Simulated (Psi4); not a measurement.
# B3LYP/6-31G(d) (Cartesian functions) run of C3H8S (1-propanethiol)

What is the energy change on altering one bond length of C3H8S (1-propanethiol) at B3LYP/6-31G* (Cartesian functions)? 

The results are computed with Psi4 1.11.

4 further runs of the same task are left out: 3 that didn't finish, 1 set aside as unsound or not needed.

### Step 1. The structure to begin with

C3H8S has 12 atoms, charge 0, and is taken as a singlet. SMILES: `CCCS`. The shape is that of a PBE0-D4/def2-TZVP optimisation. This is one conformer, not always the lowest.

Bond lengths: C1–C2 1.517 Å, C2–C3 1.519 Å, C3–S4 1.814 Å, C1–H5 1.094 Å, C1–H6 1.092 Å, C1–H7 1.092 Å, C2–H8 1.097 Å, C2–H9 1.094 Å, C3–H10 1.092 Å, C3–H11 1.093 Å, S4–H12 1.342 Å. Some angles: C1–C2–C3 113.9°, C2–C3–S4 115.3°, C1–C2–H8 109.5°, C1–C2–H9 109.9°, C3–C2–H8 107.6°, C3–C2–H9 109.0°, C2–C1–H5 111.2°, C2–C1–H6 111.2°, C2–C1–H7 111.1°, C2–C3–H10 110.3°.

### Step 2. Energy and gradient at B3LYP/6-31G(d) (Cartesian functions)

Input file c3h8s.xyz:

```xyz
12
C3H8S
C     -1.283300    -0.379200    -0.272800
C      0.045200    -0.724800     0.373600
C      1.180600     0.206600    -0.015700
S      1.010700     1.918500     0.559900
H     -1.199600    -0.359800    -1.363700
H     -1.640700     0.599300     0.056300
H     -2.049500    -1.112000    -0.012100
H      0.337600    -1.742000     0.086700
H     -0.058900    -0.723300     1.462800
H      2.117600    -0.129200     0.434600
H      1.332400     0.212800    -1.097800
H      0.025600     2.287900    -0.272500
```

Input file calc.py:

```python
import psi4

psi4.set_memory('1600 MB')
psi4.set_num_threads(1)
psi4.core.set_output_file('output.dat', False)

with open('c3h8s.xyz') as f:
    atoms = ''.join(f.readlines()[2:])
mol = psi4.geometry('0 1\n' + atoms + 'symmetry c1')

options = {'basis': '6-31G*', 'puream': False, 'e_convergence': 1e-09, 'd_convergence': 1e-08, 'scf_type': 'pk', 'dft_radial_points': 99, 'dft_spherical_points': 590}
psi4.set_options(options)

e = psi4.gradient("b3lyp", molecule=mol)
print('gradient / Eh bohr^-1')
print(e.np.round(6))
```

Launch:

```
$ python calc.py
```

output.dat:

```text
[...]
  Running in c1 symmetry.
[...]
  Nuclear repulsion =  167.166507708797212
[...]
  Multiplicity = 1
[...]
  Nalpha       = 21
  Nbeta        = 21
[...]
    Number of basis functions: 80
[...]
   @RKS iter   1:  -517.01034554396017   -1.94557e-01   9.52967e-03 DIIS/ADIIS
[...]
   @RKS iter  11:  -517.32613633734263   -7.73070e-12   9.79685e-09 DIIS
[...]
    Orbital Energies [Eh]
    ---------------------
    Doubly Occupied:
       1A    -88.868044     2A    -10.215677     3A    -10.188503
       4A    -10.177655     5A     -7.932067     6A     -5.897022
       7A     -5.893330     8A     -5.886411     9A     -0.814020
      10A     -0.739022    11A     -0.661891    12A     -0.581265
      13A     -0.475457    14A     -0.455495    15A     -0.415453
      16A     -0.408980    17A     -0.361824    18A     -0.348522
      19A     -0.343350    20A     -0.318701    21A     -0.234398
[...]
  @RKS Final Energy:  -517.32613633734263
   => Energetics <=
    Nuclear Repulsion Energy =            167.1665077087972122
    One-Electron Energy =               -1040.6135190705815603
    Two-Electron Energy =                 392.4265408100864647
    DFT Exchange-Correlation Energy =     -36.3056657856446989
    Empirical Dispersion Energy =           0.0000000000000000
    VV10 Nonlocal Energy =                  0.0000000000000000
    Total Energy =                       -517.3261363373426320
[...]
 Multipole Moments:
 ------------------------------------------------------------------------------------
     Multipole            Electronic (a.u.)      Nuclear  (a.u.)        Total (a.u.)
 ------------------------------------------------------------------------------------
 L = 1.  Multiply by 2.5417464519 to convert [e a0] to [Debye]
 Dipole X            :          3.8208747           -4.0548080           -0.2339333
 Dipole Y            :          5.2208402           -5.7643896           -0.5435494
 Dipole Z            :          2.0589197           -2.4493915           -0.3904718
 Magnitude           :                                                    0.7089704
[...]
  -Total Gradient:
     Atom            X                  Y                   Z
    ------   -----------------  -----------------  -----------------
       1        0.004373314719    -0.000441078370     0.001607468659
       2       -0.000483272403     0.004224550925    -0.002755286783
       3       -0.005100252199     0.004556748612     0.003071335639
       4       -0.002847057389    -0.010911537202    -0.006135467732
       5        0.000223908404    -0.000030461080     0.002395000347
       6        0.001239222524    -0.001664834215    -0.000336528522
       7        0.001881361764     0.001544349966    -0.000443057500
       8       -0.000466006074     0.002100953770     0.000491574548
       9        0.000202228321     0.000342019332    -0.001966297833
      10       -0.001617447422     0.001068207808    -0.000374639332
      11       -0.000564144382     0.000824595684     0.002092407400
      12        0.003155930537    -0.001610796701     0.002353589836
[...]
```

The script printed:

```text
gradient / Eh bohr^-1
[[ 4.3730e-03 -4.4100e-04  1.6070e-03]
 [-4.8300e-04  4.2250e-03 -2.7550e-03]
 [-5.1000e-03  4.5570e-03  3.0710e-03]
 [-2.8470e-03 -1.0912e-02 -6.1350e-03]
 [ 2.2400e-04 -3.0000e-05  2.3950e-03]
 [ 1.2390e-03 -1.6650e-03 -3.3700e-04]
 [ 1.8810e-03  1.5440e-03 -4.4300e-04]
 [-4.6600e-04  2.1010e-03  4.9200e-04]
 [ 2.0200e-04  3.4200e-04 -1.9660e-03]
 [-1.6170e-03  1.0680e-03 -3.7500e-04]
 [-5.6400e-04  8.2500e-04  2.0920e-03]
 [ 3.1560e-03 -1.6110e-03  2.3540e-03]]
```

It took 38 s on 1 thread of Intel Xeon Platinum 8259CL at 2.50GHz (Skylake/Cascade Lake), shared host; peak memory 1 GiB.

### Step 3. The distorted shape: a single-point energy at B3LYP/6-31G(d) (Cartesian functions)

Input file calc.inp:

```
memory 1.6 GB

molecule molecule1 {
  0 1
  C     -1.325149    -0.388900     0.272633
  C      0.003351    -0.734500     0.919033
  C      1.138751     0.196900     0.529733
  S      0.968851     1.908800     1.105333
  H     -1.199600    -0.359800    -1.363700
  H     -1.682549     0.589600     0.601733
  H     -2.091349    -1.121700     0.533333
  H      0.295751    -1.751700     0.632133
  H     -0.100749    -0.733000     2.008233
  H      2.075751    -0.138900     0.980033
  H      1.290551     0.203100    -0.552367
  H     -0.016249     2.278200     0.272933
  symmetry c1
  no_reorient
  no_com
}

set globals {
  basis 6-31G*
  puream false
  e_convergence 1e-09
  d_convergence 1e-08
  scf_type pk
  dft_radial_points 99
  dft_spherical_points 590
}

E, wfn = energy('b3lyp', return_wfn=True)
oeprop(wfn, 'QUADRUPOLE', 'WIBERG_LOWDIN_INDICES', 'LOWDIN_CHARGES')
print_variables()
```

Launch:

```
$ psi4 calc.inp calc.out -n 1
```

calc.out:

```text
[...]
  Running in c1 symmetry.
[...]
  Nuclear repulsion =  165.495092088764380
[...]
  Multiplicity = 1
[...]
  Nalpha       = 21
  Nbeta        = 21
[...]
    Number of basis functions: 80
[...]
   @RKS iter   1:  -516.90447056840674   -2.57240e-01   9.74030e-03 DIIS/ADIIS
[...]
   @RKS iter  12:  -517.25420571280893   -2.38742e-12   1.64722e-09 DIIS
[...]
    Orbital Energies [Eh]
    ---------------------
    Doubly Occupied:
       1A    -88.869821     2A    -10.222788     3A    -10.217837
       4A    -10.197414     5A     -7.933878     6A     -5.898814
       7A     -5.895121     8A     -5.888256     9A     -0.816634
      10A     -0.738564    11A     -0.658521    12A     -0.577855
      13A     -0.476650    14A     -0.461458    15A     -0.414171
      16A     -0.395655    17A     -0.369502    18A     -0.350300
      19A     -0.322462    20A     -0.304579    21A     -0.236722
[...]
  @RKS Final Energy:  -517.25420571280893
   => Energetics <=
    Nuclear Repulsion Energy =            165.4950920887643804
    One-Electron Energy =               -1037.1404725592637988
    Two-Electron Energy =                 390.5901873306638095
    DFT Exchange-Correlation Energy =     -36.1990125729733450
    Empirical Dispersion Energy =           0.0000000000000000
    VV10 Nonlocal Energy =                  0.0000000000000000
    Total Energy =                       -517.2542057128089255
[...]
 Multipole Moments:
 ------------------------------------------------------------------------------------
     Multipole            Electronic (a.u.)      Nuclear  (a.u.)        Total (a.u.)
 ------------------------------------------------------------------------------------
 L = 1.  Multiply by 2.5417464519 to convert [e a0] to [Debye]
 Dipole X            :        -24.7213456           24.5189905           -0.2023551
 Dipole Y            :        -45.8018188           45.2544054           -0.5474134
 Dipole Z            :        -58.9234298           58.8197155           -0.1037143
 Magnitude           :                                                    0.5927611
 L = 2.  Multiply by 1.3450342976 to convert [e a0^2] to [Debye ang]
 Quadrupole XX       :       -197.5205480          171.5945392          -25.9260088
 Quadrupole XY       :       -128.5827777          126.0233915           -2.5593862
[...]
```

It took 32 s on 1 thread of Intel Xeon Platinum 8259CL at 2.50GHz (Skylake/Cascade Lake), shared host; peak memory 1 GiB.

### Step 4. Outcome

At B3LYP/6-31G* (Cartesian functions):

| quantity | value |
| --- | --- |
| first shape: total energy | -517.32614 Eh |
| first shape: dipole moment | 1.80 D |
| first shape: HOMO energy | -6.38 eV |
| first shape: LUMO energy | 0.92 eV |
| first shape: HOMO–LUMO gap | 7.30 eV |
| first shape: largest force on an atom | 0.660 eV/Å |
| distorted shape: total energy | -517.25421 Eh |
| distorted shape: dipole moment | 1.51 D |
| distorted shape: HOMO energy | -6.44 eV |
| distorted shape: LUMO energy | 0.05 eV |
| distorted shape: HOMO–LUMO gap | 6.49 eV |
| energy change with the C1–H5 bond stretched from 1.094 to 1.641 Å | 1.957 eV |

With the C1–H5 bond stretched from 1.094 to 1.641 Å the energy rises by 1.96 eV (189 kJ/mol). The first shape isn't relaxed at this level, so the change isn't measured from a minimum. The largest force (first shape) is 0.66 eV/Å: the shape isn't a stationary point for this species at this level.
